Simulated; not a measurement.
`CC1=C(N)C1` → `NC1=CC1` + `[CH2]` (triplet) at 600 K and 1 bar (formal loss of a carbene).

Gas-phase electronic energies from the program, PBE0-D4/def2-TZVP geometries. CBS: MP2 limit from def2 TZ/QZ plus the TZ coupled-cluster correction, frozen cores. This one scheme is used for every species. Triplets are unrestricted, without spin–orbit coupling. Each species was taken in one conformer, which may not be the lowest.

```json
{"species": "`CC1=C(N)C1`", "CCSD(T)/CBS energy (Eh)": "-211.03675", "H − E (kJ/mol)": "326.1", "S (J/(mol·K))": "403.0"}
{"species": "`NC1=CC1`", "CCSD(T)/CBS energy (Eh)": "-171.77017", "H − E (kJ/mol)": "238.4", "S (J/(mol·K))": "345.5"}
{"species": "`[CH2]` (triplet)", "CCSD(T)/CBS energy (Eh)": "-39.09499", "H − E (kJ/mol)": "66.5", "S (J/(mol·K))": "220.8"}
```

H − E and S are ideal-gas, rigid-rotor, harmonic terms from PBE0-D4/def2-TZVP, for one conformer and one mirror image of each species, with the whole ground term of open shells counted as degenerate. 1 Eh = 2625.50 kJ/mol, R = 8.31446 J/(mol·K).

Problem. By hand: ΔE, ΔH, ΔS and ΔG.

Solution. ΔE = (-171.77017) + (-39.09499) − (-211.03675) = 0.17159 Eh = 450.5 kJ/mol. Δ(H − E) = 238.4 + 66.5 − 326.1 = -21.2, so ΔH = 429.3 kJ/mol. ΔS = 345.5 + 220.8 − 403.0 = 163.3 J/(mol·K). ΔG = 429.3 − 600 × (163.3)/1000 = 331.3 kJ/mol.

Problem. By hand: the equilibrium constant, and the temperature at which ΔG would vanish if ΔH and ΔS stayed fixed.

Solution. log₁₀ K = −ΔG/(RT ln 10) = -28.8. ΔG = 0 at ΔH/ΔS = 2629 K, far beyond where these terms or the molecules hold.

The number of gas molecules changes by +1, which sets the sign of ΔS. A doubt of 5 kJ/mol in ΔE shifts log₁₀ K by 0.4 here. Other conformers and mirror images would add mixing entropy, several J/(mol·K) or more a flexible species. A triplet takes part, so the spin changes. These are equilibria of isolated gas molecules and say nothing of rates. Largest T1 diagnostic: 0.011 (customary marks: 0.02 for closed shells, 0.045 for open ones).

Wall times of runs on species here (3 to 12 atoms): PBE0-D4/def2-TZVP relaxation (3 runs), 2.4 to 20 s each; PBE0-D4/def2-TZVP vibrational analysis (3 runs), 1.9 s to 2.4 min each. They ran on 2 to 4 threads of various AMD EPYC and Arm Neoverse processors. The hosts were shared, so the times are rough. The program was a development build.
